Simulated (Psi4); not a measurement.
# BH2SF (SMILES FBS): tau-HCTH/cc-pCVTZ (density fitting, ddCOSMO dichloromethane)

Aim: the energy change on altering one bond length of BH2SF at tau-HCTH/cc-pCVTZ (density fitting, ddCOSMO dichloromethane), from 2 runs. 

The results are computed with Psi4 1.11.

2 further runs of the same task are left out: 2 set aside as unsound or not needed.

### Step 1. The molecule

BH2SF: 5 atoms, total charge 0, spin state singlet. As SMILES, `FBS`. The coordinates come from a PBE0-D4/def2-TZVP relaxation. This is one conformer, not always the lowest.

Bond lengths: F1–B2 1.322 Å, B2–S3 1.794 Å, B2–H4 1.194 Å, S3–H5 1.342 Å. Angles: F1–B2–S3 117.9°, F1–B2–H4 119.5°, S3–B2–H4 122.6°, B2–S3–H5 94.9°.

### Step 2. A single-point energy at tau-HCTH/cc-pCVTZ (density fitting, ddCOSMO dichloromethane)

input.in reads:

```
memory 1.6 GB

molecule system {
  F
  B 1 R2
  S 2 R3 1 A3
  H 2 R4 1 A4 3 D4
  H 3 R5 2 A5 4 D5

  R2 = 1.322
  R3 = 1.794328
  A3 = 117.91976
  R4 = 1.193923
  A4 = 119.52001
  D4 = -179.99452
  R5 = 1.341629
  A5 = 94.8648
  D5 = -0.02363
  units angstrom
  symmetry c1
  no_reorient
  no_com
}

set globals {
  reference rks
  scf_type df
  ddx true
  ddx_model cosmo
  ddx_solvent dichloromethane
  ddx_radii_set uff
}

E = energy("t-hcth/cc-pCVTZ")
```

Started as:

```console
psi4 -n 1 input.in input.out
```

input.out:

```text
[...]
  Running in c1 symmetry.
[...]
  Nuclear repulsion =   86.635623451525788
[...]
  Multiplicity = 1
[...]
  Nalpha       = 16
  Nbeta        = 16
[...]
    Number of basis functions: 173
[...]
   @DF-RKS iter   1:  -524.13325449005583   -2.66433e-01   3.93406e-03 DIIS/ADIIS
[...]
   @DF-RKS iter   9:  -524.27862308718795   -4.74354e-08   2.95571e-07 DIIS
[...]
    Orbital Energies [Eh]
    ---------------------
    Doubly Occupied:
       1A    -88.011491     2A    -24.257825     3A     -7.742105
       4A     -6.606126     5A     -5.773934     6A     -5.769369
       7A     -5.767357     8A     -1.138444     9A     -0.695813
      10A     -0.512125    11A     -0.443097    12A     -0.419769
      13A     -0.404760    14A     -0.365335    15A     -0.292046
      16A     -0.264248
[...]
  @DF-RKS Final Energy:  -524.27862308718795
   => Energetics <=
    Nuclear Repulsion Energy =             86.6356234515257881
    One-Electron Energy =                -896.5678276065923455
    Two-Electron Energy =                 326.7405718604139793
    DFT Exchange-Correlation Energy =     -41.0846611672172770
    Empirical Dispersion Energy =           0.0000000000000000
    VV10 Nonlocal Energy =                  0.0000000000000000
    DD Solvation Energy =                 -0.0023296253181493
    Total Energy =                       -524.2786230871879525
[...]
 Multipole Moments:
 ------------------------------------------------------------------------------------
     Multipole            Electronic (a.u.)      Nuclear  (a.u.)        Total (a.u.)
 ------------------------------------------------------------------------------------
 L = 1.  Multiply by 2.5417464519 to convert [e a0] to [Debye]
 Dipole X            :         -0.0001842            0.0002999            0.0001157
 Dipole Y            :          0.2181166           -0.0582379            0.1598787
 Dipole Z            :         -3.0887663            3.7653905            0.6766242
 Magnitude           :                                                    0.6952565
[...]
```

Run time: 17 s. Hardware: 1 thread of Intel Xeon 6975P-C (Granite Rapids), shared host; peak memory 1.3 GiB.

### Step 3. The distorted shape

bfh2s.sdf reads:

```

     RDKit          3D

  5  4  0  0  0  0  0  0  0  0999 V2000
   -1.0892   -0.8867   -1.1832 F   0  0  0  0  0  0  0  0  0  0  0  0
   -0.3829   -0.3199   -0.2201 B   0  0  0  0  0  0  0  0  0  0  0  0
    1.0023    0.7178   -0.6934 S   0  0  0  0  0  0  0  0  0  0  0  0
   -0.7120   -0.5309    1.0337 H   0  0  0  0  0  0  0  0  0  0  0  0
    1.3513    1.0229    0.5656 H   0  0  0  0  0  0  0  0  0  0  0  0
  2  1  1  0
  3  2  1  0
  4  2  1  0
  5  3  1  0
M  END
$$$$
```

job.py reads:

```python
import psi4
from rdkit import Chem

psi4.set_memory(1600000000)
psi4.set_num_threads(1)
psi4.core.set_output_file('psi4.out', False)

rd = Chem.SDMolSupplier('bfh2s.sdf', removeHs=False, sanitize=False)[0]
xyz = rd.GetConformer().GetPositions()
atoms = '\n'.join(f'{a.GetSymbol()} {x:.4f} {y:.4f} {z:.4f}' for a, (x, y, z) in zip(rd.GetAtoms(), xyz))
geom = psi4.geometry('0 1\n' + atoms + '\nsymmetry c1\nno_reorient\nno_com')

psi4.set_options({
    'reference': 'rks',
    'scf_type': 'df',
    'ddx': True,
    'ddx_model': 'cosmo',
    'ddx_solvent': 'dichloromethane',
    'ddx_radii_set': 'uff',
})

result = psi4.energy("t-hcth/cc-pCVTZ")
print(f't-hcth/cc-pCVTZ energy: {result:.10f} Eh')
for k, v in sorted(psi4.core.scalar_variables().items()):
    print(f'{k:45s} {v:18.10f}')
```

Started as:

```console
python job.py
```

psi4.out:

```text
[...]
  Running in c1 symmetry.
[...]
  Nuclear repulsion =   86.215806064023909
[...]
  Multiplicity = 1
[...]
  Nalpha       = 16
  Nbeta        = 16
[...]
    Number of basis functions: 173
[...]
   @DF-RKS iter   1:  -524.13407226947118   -2.78484e-01   3.91310e-03 DIIS/ADIIS
[...]
   @DF-RKS iter   9:  -524.27379700462268   -6.10153e-08   2.49702e-07 DIIS
[...]
    Orbital Energies [Eh]
    ---------------------
    Doubly Occupied:
       1A    -88.013853     2A    -24.261453     3A     -7.744359
       4A     -6.619031     5A     -5.776165     6A     -5.771715
       7A     -5.769572     8A     -1.141749     9A     -0.697586
      10A     -0.513825    11A     -0.441975    12A     -0.422541
      13A     -0.398834    14A     -0.365838    15A     -0.288471
      16A     -0.265806
[...]
  @DF-RKS Final Energy:  -524.27379700462268
   => Energetics <=
    Nuclear Repulsion Energy =             86.2158060640239086
    One-Electron Energy =                -895.6770439323893243
    Two-Electron Energy =                 326.2409436837154431
    DFT Exchange-Correlation Energy =     -41.0513117104786360
    Empirical Dispersion Energy =           0.0000000000000000
    VV10 Nonlocal Energy =                  0.0000000000000000
    DD Solvation Energy =                 -0.0021911094940730
    Total Energy =                       -524.2737970046226792
[...]
 Multipole Moments:
 ------------------------------------------------------------------------------------
     Multipole            Electronic (a.u.)      Nuclear  (a.u.)        Total (a.u.)
 ------------------------------------------------------------------------------------
 L = 1.  Multiply by 2.5417464519 to convert [e a0] to [Debye]
 Dipole X            :         -9.0666162            9.3707739            0.3041578
 Dipole Y            :         -4.2818070            4.5296735            0.2478665
 Dipole Z            :         40.6731333          -40.1460977            0.5270356
 Magnitude           :                                                    0.6570512
[...]
```

Standard output:

```text
t-hcth/cc-pCVTZ energy: -524.2737970046 Eh
CURRENT ENERGY                                   -524.2737970046
CURRENT REFERENCE ENERGY                         -524.2737970046
DD SOLVATION ENERGY                                -0.0021911095
DFT FUNCTIONAL TOTAL ENERGY                      -524.2716058951
DFT TOTAL ENERGY                                 -524.2716058951
DFT VV10 ENERGY                                     0.0000000000
DFT XC ENERGY                                     -41.0513117105
GRID ELECTRONS ALPHA                               15.9999947639
GRID ELECTRONS BETA                                15.9999947639
GRID ELECTRONS TOTAL                               31.9999895279
NUCLEAR REPULSION ENERGY                           86.2158060640
ONE-ELECTRON ENERGY                              -895.6770439324
PCM POLARIZATION ENERGY                             0.0000000000
PE ENERGY                                           0.0000000000
SCF ITERATION ENERGY                             -524.2737970046
SCF ITERATIONS                                      9.0000000000
SCF TOTAL ENERGY                                 -524.2737970046
TWO-ELECTRON ENERGY                               326.2409436837
XC GRID RADIAL POINTS                              75.0000000000
XC GRID SPHERICAL POINTS                          302.0000000000
XC GRID TOTAL POINTS                           108847.0000000000
```

Wall time 17 s (1 thread of Intel Xeon 6975P-C (Granite Rapids), shared host); peak memory 1.3 GiB.

### Step 4. Outcome

At tau-HCTH/cc-pCVTZ (density fitting, ddCOSMO dichloromethane):

```
                                                         quantity          value
                                        first shape: total energy  -524.27862 Eh
                                       first shape: dipole moment         1.77 D
                                         first shape: HOMO energy       -7.19 eV
                                         first shape: LUMO energy       -1.52 eV
                                       first shape: HOMO–LUMO gap        5.67 eV
                          first shape: solvent term in the energy    -6.1 kJ/mol
                                    distorted shape: total energy  -524.27380 Eh
                                   distorted shape: dipole moment         1.67 D
                                     distorted shape: HOMO energy       -7.23 eV
                                     distorted shape: LUMO energy       -1.56 eV
                                   distorted shape: HOMO–LUMO gap        5.67 eV
                      distorted shape: solvent term in the energy    -5.8 kJ/mol
energy change with the B2–H4 bond stretched from 1.194 to 1.313 Å       0.131 eV
```

What this shows: With the B2–H4 bond stretched from 1.194 to 1.313 Å the energy rises by 0.13 eV (12.7 kJ/mol). The first shape isn't relaxed at this level, so the change isn't measured from a minimum.
